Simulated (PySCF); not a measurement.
# C2F2 (SMILES FC#CF): levels of theory compared

Aim: a comparison of 4 runs (HF/STO-3G, HF/3-21G, B3LYP/6-31G*, SCS-MP2/cc-pVTZ) of C2F2. Input form: a Python script.

The calculation is run with PySCF 2.14.0.

2 further runs of the same task are left out: 2 set aside as unsound or not needed. Runs told in other sessions of the task aren't counted.

### Step 1. Starting point

C2F2: 4 atoms, total charge 0, spin state singlet. SMILES: `FC#CF`. The coordinates come from a PBE0-D4/def2-TZVP relaxation.

Bond lengths: F1–C2 1.277 Å, C2–C3 1.184 Å, C3–F4 1.277 Å. Angles: F1–C2–C3 180.0°, C2–C3–F4 180.0°.

### Step 2. A single-point energy at HF/STO-3G (run 1)

Input file start.xyz:

```xyz
4
C2F2
F     -0.136400     0.128000     1.852800
C     -0.033700     0.030200     0.583200
C      0.061400    -0.060400    -0.593400
F      0.164100    -0.158200    -1.863000
```

Input file calc.py:

```python
from pyscf import gto

molecule = gto.M(
    atom='start.xyz',
    max_memory=1860,
    verbose=4,
    basis='sto-3g',
)

myscf = molecule.RHF()
myscf.conv_tol = 1e-10
myscf.kernel()
if not myscf.converged:
    myscf = myscf.newton().run(myscf.mo_coeff, myscf.mo_occ)

etot = myscf.e_tot
print('E = %.10f Eh' % etot)
```

Started as:

```
OMP_NUM_THREADS=1 python calc.py
```

Standard output:

```text
PySCF version 2.14.0

[INPUT] num. atoms = 4
[INPUT] num. electrons = 30
[INPUT] charge = 0
[INPUT] spin (= nelec alpha-beta = 2S) = 0
[INPUT] symmetry False subgroup None
[INPUT] Mole.unit = angstrom
[INPUT] Symbol           X                Y                Z      unit          X                Y                Z       unit  Magmom
[INPUT]  1 F     -0.136400000000   0.128000000000   1.852800000000 AA   -0.257758643391   0.241884943944   3.501284563594 Bohr   0.0
[INPUT]  2 C     -0.033700000000   0.030200000000   0.583200000000 AA   -0.063683770398   0.057069728962   1.102088275846 Bohr   0.0
[INPUT]  3 C      0.061400000000  -0.060400000000  -0.593400000000 AA    0.116029184048  -0.114139457924  -1.121363482317 Bohr   0.0
[INPUT]  4 F      0.164100000000  -0.158200000000  -1.863000000000 AA    0.310104057041  -0.298954672906  -3.520559770065 Bohr   0.0

nuclear repulsion = 95.5109969970658
number of shells = 12
number of NR pGTOs = 60
number of NR cGTOs = 20
basis = sto-3g
ecp = {}

******** <class 'pyscf.scf.hf.RHF'> ********
method = RHF
initial guess = minao
damping factor = 0
level_shift factor = 0
DIIS = <class 'pyscf.scf.diis.CDIIS'>
diis_start_cycle = 1
diis_space = 8
diis_damp = 0
SCF conv_tol = 1e-10
SCF conv_tol_grad = None
SCF max_cycles = 50
direct_scf = True
direct_scf_tol = 1e-13
Set gradient conv threshold to 1e-05
Initial guess from minao.
init E= -271.678568331943
  HOMO = -0.200228742480671  LUMO = 0.16732175826611  gap/eV = 10.00156
cycle= 1 E= -270.689631927693  delta_E= 0.989  |g|= 0.401  |ddm|= 3.26
  HOMO = -0.334683768036609  LUMO = 0.357678338593413  gap/eV = 18.84013
cycle= 2 E= -270.741523128082  delta_E= -0.0519  |g|= 0.0948  |ddm|= 0.614
  HOMO = -0.315342886171893  LUMO = 0.410417700954228  gap/eV = 19.74895
cycle= 3 E= -270.745107687666  delta_E= -0.00358  |g|= 0.0276  |ddm|= 0.141
  HOMO = -0.316258946075947  LUMO = 0.410671328907024  gap/eV = 19.78078
cycle= 4 E= -270.745496365814  delta_E= -0.000389  |g|= 0.0046  |ddm|= 0.0548
  HOMO = -0.316499335384593  LUMO = 0.411181600196944  gap/eV = 19.80121
cycle= 5 E= -270.745511579668  delta_E= -1.52e-05  |g|= 0.000452  |ddm|= 0.0121
  HOMO = -0.316563508997386  LUMO = 0.411180815484646  gap/eV = 19.80293
cycle= 6 E= -270.74551170246  delta_E= -1.23e-07  |g|= 4.27e-05  |ddm|= 0.00117
  HOMO = -0.316563545677836  LUMO = 0.411183769518086  gap/eV = 19.80301
cycle= 7 E= -270.745511703146  delta_E= -6.86e-10  |g|= 2.61e-06  |ddm|= 7.51e-05
  HOMO = -0.316563150436929  LUMO = 0.411184263399104  gap/eV = 19.80302
cycle= 8 E= -270.745511703148  delta_E= -1.82e-12  |g|= 1.86e-07  |ddm|= 3.94e-06
  HOMO = -0.316563124694058  LUMO = 0.411184293364045  gap/eV = 19.80302
Extra cycle  E= -270.745511703148  delta_E= -2.27e-13  |g|= 3.5e-08  |ddm|= 2.59e-07
converged SCF energy = -270.745511703148
E = -270.7455117031 Eh
```

It took 0.79 s on 1 thread of Arm Neoverse V1, shared host; peak memory 0.12 GiB.

### Step 3. A single-point energy at HF/3-21G (run 2)

Input file input.py:

```python
# FC#CF
from pyscf import gto, scf

molecule = gto.M(
    atom='''
F     -0.257759     0.241885     3.501285
C     -0.063684     0.057070     1.102088
C      0.116029    -0.114139    -1.121363
F      0.310104    -0.298955    -3.520560
''',
    unit='bohr',
    basis='3-21g',
    verbose=3,
    max_memory=1860,
)

mf = scf.RHF(molecule)
mf.conv_tol = 1e-10
mf.kernel()
if not mf.converged:
    mf = mf.newton().run(mf.mo_coeff, mf.mo_occ)

etot = mf.e_tot
print('Final energy', etot)
```

Started as:

```
OMP_NUM_THREADS=1 python input.py
```

Standard output:

```text
converged SCF energy = -272.976298388803
Final energy -272.9762983888028
```

Run time: 0.66 s. Hardware: 1 thread of Arm Neoverse V1, shared host; peak memory 0.1 GiB.

Run 3 isn't shown in full; the table further down has it.

### Step 4. A single-point energy at SCS-MP2/cc-pVTZ (run 4)

Input file run.py:

```python
from pyscf import gto, scf, mp

mol = gto.M(
    atom=[
    ('F', (-0.136400, 0.128000, 1.852800)),
    ('C', (-0.033700, 0.030200, 0.583200)),
    ('C', (0.061400, -0.060400, -0.593400)),
    ('F', (0.164100, -0.158200, -1.863000)),
],
    spin=0,
    verbose=4,
    basis='cc-pvtz',
    max_memory=1860,
    charge=0,
)

mf = scf.RHF(mol)
mf.conv_tol = 1e-10
mf.kernel()
if not mf.converged:
    mf = mf.newton().run(mf.mo_coeff, mf.mo_occ)

pt = mp.MP2(mf, frozen=4).run()
etot = mf.e_tot + 1.2 * pt.e_corr_os + pt.e_corr_ss / 3
print('E = %.10f Eh' % etot)
```

Started as:

```
OMP_NUM_THREADS=1 python run.py
```

Standard output:

```text
PySCF version 2.14.0

[INPUT] num. atoms = 4
[INPUT] num. electrons = 30
[INPUT] charge = 0
[INPUT] spin (= nelec alpha-beta = 2S) = 0
[INPUT] symmetry False subgroup None
[INPUT] Mole.unit = angstrom
[INPUT] Symbol           X                Y                Z      unit          X                Y                Z       unit  Magmom
[INPUT]  1 F     -0.136400000000   0.128000000000   1.852800000000 AA   -0.257758643391   0.241884943944   3.501284563594 Bohr   0.0
[INPUT]  2 C     -0.033700000000   0.030200000000   0.583200000000 AA   -0.063683770398   0.057069728962   1.102088275846 Bohr   0.0
[INPUT]  3 C      0.061400000000  -0.060400000000  -0.593400000000 AA    0.116029184048  -0.114139457924  -1.121363482317 Bohr   0.0
[INPUT]  4 F      0.164100000000  -0.158200000000  -1.863000000000 AA    0.310104057041  -0.298954672906  -3.520559770065 Bohr   0.0

nuclear repulsion = 95.5109969970658
number of shells = 36
number of NR pGTOs = 168
number of NR cGTOs = 120
basis = cc-pvtz
ecp = {}

******** <class 'pyscf.scf.hf.RHF'> ********
method = RHF
initial guess = minao
damping factor = 0
level_shift factor = 0
DIIS = <class 'pyscf.scf.diis.CDIIS'>
diis_start_cycle = 1
diis_space = 8
diis_damp = 0
SCF conv_tol = 1e-10
SCF conv_tol_grad = None
SCF max_cycles = 50
direct_scf = True
direct_scf_tol = 1e-13
Set gradient conv threshold to 1e-05
[... 1 set-up line as earlier in the session ...]
init E= -275.465030735277
  HOMO = -0.249639996728995  LUMO = 0.0575046468472493  gap/eV = 8.35783
cycle= 1 E= -274.507540265566  delta_E= 0.957  |g|= 0.551  |ddm|=  2.4
  HOMO = -0.480976772925904  LUMO = 0.163459270515801  gap/eV = 17.53600
cycle= 2 E= -274.558862391867  delta_E= -0.0513  |g|= 0.23  |ddm|= 0.377
  HOMO = -0.423173521218899  LUMO = 0.198593589724219  gap/eV = 16.91914
cycle= 3 E= -274.567216229965  delta_E= -0.00835  |g|= 0.0659  |ddm|= 0.121
  HOMO = -0.421417837085156  LUMO = 0.204534131715805  gap/eV = 17.03302
cycle= 4 E= -274.567889815517  delta_E= -0.000674  |g|= 0.0137  |ddm|= 0.0464
  HOMO = -0.424153266142962  LUMO = 0.203305586099766  gap/eV = 17.07403
cycle= 5 E= -274.567936345954  delta_E= -4.65e-05  |g|= 0.00219  |ddm|= 0.0103
  HOMO = -0.423884999709668  LUMO = 0.203390560629457  gap/eV = 17.06904
cycle= 6 E= -274.567938825332  delta_E= -2.48e-06  |g|= 0.000686  |ddm|= 0.00398
  HOMO = -0.423980573241693  LUMO = 0.203335461364603  gap/eV = 17.07014
cycle= 7 E= -274.567939085526  delta_E= -2.6e-07  |g|= 0.000131  |ddm|= 0.00114
  HOMO = -0.423943784496276  LUMO = 0.203354206656957  gap/eV = 17.06965
cycle= 8 E= -274.567939094388  delta_E= -8.86e-09  |g|= 1.7e-05  |ddm|= 0.000169
  HOMO = -0.42394402077001  LUMO = 0.203353909360845  gap/eV = 17.06965
cycle= 9 E= -274.567939094503  delta_E= -1.15e-10  |g|= 1.61e-06  |ddm|= 3.56e-05
  HOMO = -0.423944037561121  LUMO = 0.203353972400284  gap/eV = 17.06965
cycle= 10 E= -274.567939094505  delta_E= -1.71e-12  |g|= 1.37e-07  |ddm|= 3.28e-06
  HOMO = -0.423944028502061  LUMO = 0.2033539823808  gap/eV = 17.06965
Extra cycle  E= -274.567939094504  delta_E= 9.66e-13  |g|= 4.02e-08  |ddm|= 1.38e-07
converged SCF energy = -274.567939094504

******** <class 'pyscf.mp.mp2.RMP2'> ********
nocc = 11, nmo = 116
frozen orbitals 4
E(RMP2) = -275.357302675507  E_corr = -0.789363581003263
E(SCS-RMP2) = -275.335550708435  E_corr = -0.767611613930808
E_corr(same-spin) = -0.207259249930509
E_corr(oppo-spin) = -0.582104331072754
E = -275.3355507084 Eh
```

Run time: 4.2 s. Hardware: 1 thread of Arm Neoverse V1, shared host; peak memory 0.39 GiB.

### Step 5. The series

```
run                               level  integration grid  frozen core orbitals  energy (Eh)  dipole moment (D) of the reference  HOMO energy (eV)  LUMO energy (eV)  wall time
  1                           HF/STO-3G                 –                     –  -270.745512                                0.00             -8.61             11.19     0.79 s
  2                            HF/3-21G                 –                     –  -272.976298                                0.00            -11.56              6.78     0.66 s
  3  B3LYP/6-31G* (spherical functions)                 5                     –  -275.733284                                0.00             -7.51              1.48      5.7 s
  4                     SCS-MP2/cc-pVTZ                 –                     4  -275.335551                                0.00            -11.54              5.53      4.2 s
```

### Step 6. Outcome

```
                                          quantity          value
                               run 4: total energy  -275.33555 Eh
       run 4: dipole moment (Hartree–Fock density)         0.00 D
        run 4: HOMO energy (Hartree–Fock orbitals)      -11.54 eV
        run 4: LUMO energy (Hartree–Fock orbitals)        5.53 eV
      run 4: HOMO–LUMO gap (Hartree–Fock orbitals)       17.07 eV
run 4: correlation energy (4 core orbitals frozen)     -767.6 mEh
```

What this shows: Over runs 1, 2, 3 the HOMO–LUMO gap runs from 8.99 eV (B3LYP/6-31G*) to 19.80 eV (HF/STO-3G). The two ends differ in method and basis. In run 1 the basis is minimal, so the values are rough. All runs together took 11 s, the longest 5.7 s.
